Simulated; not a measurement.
Input file:

```yaml
crystal:
  periodic: [false, false, false]
  atoms:
    - {symbol: O, position_ang: [-0.175336, 0.000000, 0.415626]}
    - {symbol: Be, position_ang: [0.294967, 0.000000, -0.883570]}
    - {symbol: H, position_ang: [0.145812, 0.000000, 1.302788]}
basis:
  gaussian: {orbitals: 6-31G}
magnetization: {spin_polarized: false, initial_magnetization: 1}
hamiltonian: {pseudopotentials: {relativity: none}}
correlation: {method: ccsd, electrons: outside_noble_gas}
scf: {lower_state_search: off}
```

```sh
$ dft run in.yaml --threads 1 --pin off --events-out ev --progress --plain --max-ram 2393MiB
```

Question: Roughly how long does this take on 1 thread of Intel Xeon, shared host, and how much host memory?

Answer: 0.27 s wall and 0.15 GiB.

```
these checks for a lower state are left out or cut short: stability, starts, cluster_reference, orbital_swaps, neighbouring_geometries, increment
232 factors; integrals over basis functions are off by at most 3.0e-4 eV
mean field evaluation 1: about -2447.8505 eV, gradient 3.4e1 eV
mean field evaluation 2: about -2447.8520 eV, gradient 3.5e1 eV
mean field evaluation 4: about -2450.8139 eV, gradient 1.4e0 eV
mean field evaluation 8: about -2450.8327 eV, gradient 1.7e-3 eV
mean field -2450.83271838 eV, -90.0664411664 hartree, gradient 2.8e-6 eV, S^2 0.750000; 0 other end points of the search recorded, 0 dependent functions left out
2 core orbitals not correlated: weight in the atoms' cores, before any rotation towards them, 1.000 or more for the frozen orbitals, at most 0.000 for the correlated occupied ones
reference -2450.83271838 eV, -90.0664411664 hartree; 5, 4 occupied and 13, 14 virtual orbitals, 232 factors
second order -3.75472168 eV of doubles, -0.00527488 eV of singles
cycle   1  -3.69673131 eV  change    6.3e-2 eV  update   6.8e-2
cycle   2  -3.82966800 eV  change   -1.3e-1 eV  update   2.1e-2
cycle   3  -3.88409160 eV  change   -5.4e-2 eV  update   1.4e-2
cycle   4  -3.88183401 eV  change    2.3e-3 eV  update   3.1e-3
cycle   5  -3.88047334 eV  change    1.4e-3 eV  update   1.2e-3
cycle   6  -3.88055903 eV  change   -8.6e-5 eV  update   4.0e-4
cycle   7  -3.88056395 eV  change   -4.9e-6 eV  update   1.8e-4
cycle   8  -3.88060279 eV  change   -3.9e-5 eV  update   6.0e-5
cycle   9  -3.88062256 eV  change   -2.0e-5 eV  update   2.3e-5
cycle  10  -3.88061904 eV  change    3.5e-6 eV  update   8.5e-6
Total energy: -2454.71333742 eV, -90.2090512859 hartree
Checks for a lower state left out: stability, starts, cluster_reference, orbital_swaps, neighbouring_geometries, increment
```
